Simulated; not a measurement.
The first iterations of a band of AlH₄N (6 atoms, charge 0, multiplicity 1).

All numbers below come from RKS PBE-D4/def2-SVP.

```json
{
 "movable images": "9",
 "climbing image": "yes",
 "spring": "5.0 eV/Å²",
 "optimiser": "quadratic models (default)",
 "start path": "through a guess of the saddle point",
 "force threshold": "0.03 eV/Å",
 "iteration limit": "60",
 "end points": "relaxed"
}
```

First end point:

```xyz
6
Properties=species:S:1:pos:R:3
Al 0.566 0.031 0.063
N 0.967 -0.035 1.801
H 0.288 -0.136 2.560
H 1.911 0.020 2.190
H 1.778 0.195 -0.964
H -0.975 -0.075 -0.343
```

Last end point:

```xyz
6
Properties=species:S:1:pos:R:3
Al -0.011 -0.037 -0.698
N 1.291 -0.079 1.140
H 0.925 -0.767 1.816
H 1.253 0.832 1.623
H 2.283 -0.302 0.983
H -1.206 0.354 0.442
```

| iteration | highest image above the first end (eV) | largest band force component (eV/Å) |
| --- | --- | --- |
| 1 | 5.194 | 8.031 |
| 2 | 3.922 | 3.392 |
| 3 | 3.051 | 1.638 |
| 4 | 2.819 | 1.220 |
| 5 | 2.800 | 0.783 |

Task: Does the band converge within its limit, and where does its top end?

Result: The run converged. It ended after 15 iterations with the highest image 2.670 eV above the first end. A vibrational analysis at the climbing image gives one clearly imaginary mode, 1289i cm⁻¹: a first-order saddle point. The orbitals stay closed-shell, which can raise the energy where a bond breaks towards radicals; this wasn't checked here.

The run took 2.2 min on 1 thread of Arm Neoverse V1 (shared host), peak memory 0.1 GiB.
